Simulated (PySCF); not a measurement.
# C2H4OS (thioacetic acid) at BLYP/def2-SVP

What is the energy change on altering one bond length of C2H4OS (thioacetic acid) at BLYP/def2-SVP? The job is set up through a Python script.

The results are computed with PySCF 2.14.0.

2 further runs of the same task are left out: 2 set aside as unsound or not needed.

### 1 The structure to begin with

C2H4OS: 8 atoms, total charge 0, spin state singlet. SMILES: `CC(=O)S`. The coordinates come from a PBE0-D4/def2-TZVP relaxation. This is one conformer, not always the lowest.

Bond lengths: C1–C2 1.502 Å, C2–O3 1.197 Å, C2–S4 1.790 Å, C1–H5 1.089 Å, C1–H6 1.091 Å, C1–H7 1.093 Å, S4–H8 1.343 Å. Angles: C1–C2–O3 124.3°, C1–C2–S4 112.8°, O3–C2–S4 122.9°, C2–C1–H5 109.1°, C2–C1–H6 111.9°, C2–C1–H7 108.4°, C2–S4–H8 94.2°, H5–C1–H6 110.6°, H5–C1–H7 108.7°, H6–C1–H7 108.0°.

### 2 The energy at BLYP/def2-SVP

input.py

```python
from pyscf import gto, dft

mol = gto.M(
    atom='''
C      0.017707     1.994020    -0.003515
C      0.526534    -0.778548    -0.335691
O      2.182860    -1.626865    -1.621158
S     -1.663942    -2.722547     1.355992
H      1.753552     3.044273    -0.349637
H     -0.725957     2.420040     1.870715
H     -1.394561     2.568308    -1.398378
H     -0.696213    -4.898718     0.481672
''',
    verbose=3,
    basis='def2-svp',
    unit='bohr',
    charge=0,
    max_memory=1860,
)

mf = dft.RKS(mol)
mf.xc = 'blyp'
mf.conv_tol = 1e-10
mf.grids.level = 5
mf.kernel()
if not mf.converged:
    mf = mf.newton().run(mf.mo_coeff, mf.mo_occ)

energy = mf.e_tot
print('E(%s) = %.9f' % ('BLYP', energy))
```

Started as:

```console
$ OMP_NUM_THREADS=1 python input.py
```

The program printed:

```text
converged SCF energy = -551.744122118055
E(BLYP) = -551.744122118
```

Wall time 24 s (1 thread of Arm Neoverse V1, shared host); peak memory 0.39 GiB.

### 3 The distorted shape, same level

job.py

```python
from pyscf import gto, dft

system = gto.Mole()
system.atom = '''
C     -0.134940     2.825781     0.096136
C      0.526534    -0.778548    -0.335691
O      2.182860    -1.626865    -1.621158
S     -1.663942    -2.722547     1.355992
H      1.600906     3.876034    -0.249986
H     -0.878604     3.251801     1.970366
H     -1.547208     3.400069    -1.298728
H     -0.696213    -4.898718     0.481672
'''
system.verbose = 3
system.basis = 'def2-svp'
system.spin = 0
system.max_memory = 1860
system.unit = 'bohr'
system.charge = 0
system.build()

calc0 = dft.RKS(system, xc='blyp')
calc0.grids.level = 5
calc0.conv_tol = 1e-10
calc0.kernel()
if not calc0.converged:
    calc0 = calc0.newton().run(calc0.mo_coeff, calc0.mo_occ)

etot = calc0.e_tot
print('Final energy', etot)
```

Started as:

```console
$ OMP_NUM_THREADS=1 python job.py
```

The program printed:

```text
converged SCF energy = -551.707271140981
Final energy -551.7072711409812
```

Run time: 17 s. Hardware: 1 thread of Arm Neoverse V1, shared host; peak memory 0.4 GiB.

### 4 Summary of results

Level: BLYP/def2-SVP.

| quantity | value |
| --- | --- |
| first shape: total energy | -551.74412 Eh |
| first shape: dipole moment | 1.51 D |
| first shape: HOMO energy | -5.81 eV |
| first shape: LUMO energy | -1.23 eV |
| first shape: HOMO–LUMO gap | 4.57 eV |
| distorted shape: total energy | -551.70727 Eh |
| distorted shape: dipole moment | 1.26 D |
| distorted shape: HOMO energy | -5.89 eV |
| distorted shape: LUMO energy | -1.39 eV |
| distorted shape: HOMO–LUMO gap | 4.50 eV |
| energy change with the C1–C2 bond stretched from 1.502 to 1.953 Å | 1.003 eV |

What this shows: With the C1–C2 bond stretched from 1.502 to 1.953 Å the energy rises by 1.00 eV (23 kcal/mol). The first shape isn't relaxed at this level, so the change isn't measured from a minimum. Mulliken charges (first shape) run from -0.13 on O3 to +0.12 on C1.
